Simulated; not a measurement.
# C3H6O3 (1,3,5-trioxane): the vertical ionisation energy from total energies

C3H6O3 has 12 atoms, charge 0, and is taken as a singlet. As SMILES, `C1OCOCO1`. The coordinates come from a PBE0-D4/def2-TZVP relaxation. This is one conformer, not always the lowest.

```xyz
12

C     1.2638    0.0185    0.3818
O     0.3961    0.9035    1.0298
C    -0.7897    1.0157    0.2966
O    -1.4022   -0.2293    0.1207
C    -0.5135   -1.1015   -0.5162
O     0.6758   -1.2385    0.2069
H     2.1422   -0.1087    1.0112
H     1.5456    0.4336   -0.6030
H    -0.5715    1.4618   -0.6907
H    -1.4728    1.6469    0.8613
H    -0.2873   -0.7221   -1.5293
H    -0.9866   -2.0800   -0.5690
```

Both states at this one shape; open shells run unrestricted unless said. 1 Eh = 27.2114 eV.

```
         level  program  singlet C3H6O3 (Eh)  doublet [C3H6O3]+ (Eh)  HOMO of the first (eV)
     HF/STO-3G  unnamed          -337.249778             -336.981828                   -9.35
SVWN5/def2-SVP  unnamed          -340.641736             -340.281631                   -6.52
```

Question: Work out the vertical ionisation energy at each level.

Answer: 
1. HF/STO-3G: -336.981828 − (-337.249778) = 0.267950 Eh = 7.29 eV; −ε(HOMO) = 9.35 eV.
2. SVWN5/def2-SVP: -340.281631 − (-340.641736) = 0.360105 Eh = 9.80 eV; −ε(HOMO) = 6.52 eV.

No measured value is set beside it here; the levels span 7.29 to 9.80 eV. In Hartree–Fock, −ε(HOMO) (Koopmans) exceeds the difference of totals by the orbital relaxation of the ion. In semi-local functionals −ε(HOMO) lies far under the ionisation energy, a result of self-interaction. Hartree–Fock favours the state with fewer electron pairs, since it lacks pair correlation. Minimal sets are far from the basis-set limit.

Time and hardware: 4 timed runs behind this (inputs of 12 atoms) needed 0.57 to 19 s of wall time each, on one thread of Arm Neoverse V1. Launch command of the longest: `dft run job.yaml --threads 1 --pin off --max-ram 2610MiB --events-out events.jsonl --progress --plain --runs-dir runs`. The hosts were shared with other jobs. The program was a development build.
